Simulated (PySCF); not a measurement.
# Calculated NMR parameters of CC(C)C(N)=O

| Quantity | Value |
| --- | --- |
| Formula | C4H9NO |
| SMILES | CC(C)C(N)=O |
| InChI | InChI=1S/C4H9NO/c1-3(2)4(5)6/h3H,1-2H3,(H2,5,6) |
| Point group of the computed structure | C1 |
| Degrees of unsaturation | 1 |
| Carbon signals | 3 |
| Proton signals | 4 |

Structure with atom numbers: `[CH3:1][CH:2]([CH3:3])[C:4]([NH2:5])=[O:6]` (H(Xn): hydrogen on atom n). Ha(N5) is cis to the C=O or C=S heteroatom; Hb(N5) is trans to the C=O or C=S heteroatom.

Calculated, not measured (PySCF): PBE0-D3(BJ)/def2-SVP structure, B3LYP/pcJ-1 coupling constants (spin–dipole term only in couplings to heteroatoms), shielding tensors at PBE0/pcSseg-1 (GIAO). No relativistic terms, isolated molecule, fast rotation and ring inversion assumed for equivalent nuclei, a single conformation.

Chemical shifts δ = σref − σ; 1H, 13C against TMS; 15N vs NH3; 17O vs H2O, all at this level.

```tsv
carbon	δC, type	δH (multiplicity, J in Hz)	HMBC from (abs. J ≥ 3 Hz)	span of the C tensor (ppm)
C1/C3	21.3, CH3	1.08 (d, 7.7)	H(C2), H(C1)/H(C3)	36
C2	36.0, CH	1.78 (sept, 7.7)	H(C1)/H(C3)	30
C4	176.6, C	–	H(C2), H(C1)/H(C3)	179
```

Other nuclei:
| atoms | nucleus | environment | δ (ppm) | σ (ppm) |
| --- | --- | --- | --- | --- |
| Hb(N5) | 1H | hydrogen on an amide-type nitrogen | 4.45 | 26.82 |
| Ha(N5) | 1H | hydrogen on an amide-type nitrogen | 4.24 | 27.03 |
| N5 | 15N | amide-type nitrogen | 112.6 | 153.0 |
| O6 | 17O | amide-type carbonyl oxygen | 413.6 | -79.1 |

Selected couplings (Hz, signed; the shortest-range and largest first, 30 at most; isotopes 13C, 1H, 15N): 1J(C1,H(C1)) 134.4, 1J(C2,H(C2)) 128.7, 1J(C2,C4) 50.6, 1J(C1,C2) 36.6, 1J(C4,N5) -15.9, 2J(C2,N5) -10.5, 2J(C1,C4) -1.2, 3J(H(C1),H(C2)) 7.7.

- Carbon types of the structure: 1 × C, 1 × CH, 2 × CH3, leaving 2 H on heteroatoms.
- δC 176.6: amide carbonyl carbon; it is a carbonyl in resonance with an O or N lone pair, the region of acids, esters and amides.
- δC 36.0: sp3 CH α to a carbonyl; the adjacent C=O deshields it moderately.
- δC 21.3: methyl carbon; a saturated carbon with 1 carbon neighbour and no heteroatom attached.
- δH 4.45, 4.24: hydrogen on an amide-type nitrogen; exchangeable, gas-phase position.
- δH 1.78: hydrogen on an sp3 CH α to a carbonyl; α to C=O.
- The protons at 1.08 and 1.78 share a coupling of 7.7 Hz (vicinal).

OH and NH positions are those of a molecule without intermolecular hydrogen bonds; in solution they move with solvent, concentration and temperature, and exchange usually removes their couplings. The two substituents on the amide-type nitrogen aren't averaged: C–N rotation is slow on the NMR time scale. Splittings below 1 Hz are ignored in the labels, and close J values are merged. Unscaled 3J(H,H) at this level run about 9 % above measured values. Shifts are as computed. Against solution values, carbons near 30 ppm lie about +2 ppm off and those near 130 ppm about +4 ppm. Of 246 compounds with measured shifts, 49 miss one by over three times the rms of a fit or turn the order of signals round; such compounds aren't used in these exercises. Hydrogen bonding in solution shields acid and N–H amide carbonyl oxygens by tens of ppm. The C=O carbon of an acid or of an amide with N–H lies up to 10 ppm further downfield in solution, through hydrogen bonding that the calculation lacks. Unscaled 17O shifts of doubly bonded oxygen tend to come out too high, by tens of ppm or more. Experimental scales use liquid or dissolved standards, which lie at an offset from isolated NH3 (liquid NH3: subtract about 20 ppm) and H2O (liquid H2O: subtract about 36 ppm).

Wall time of the runs with 15 atoms in the input: PBE0/pcSseg-1 NMR shielding, 15 s; B3LYP/pcJ-1 indirect spin-spin coupling, 27 s. They ran on one thread of Intel Xeon at 2.3 GHz. The times give a sense of scale, and aren't a controlled comparison. The hosts were shared with other jobs.
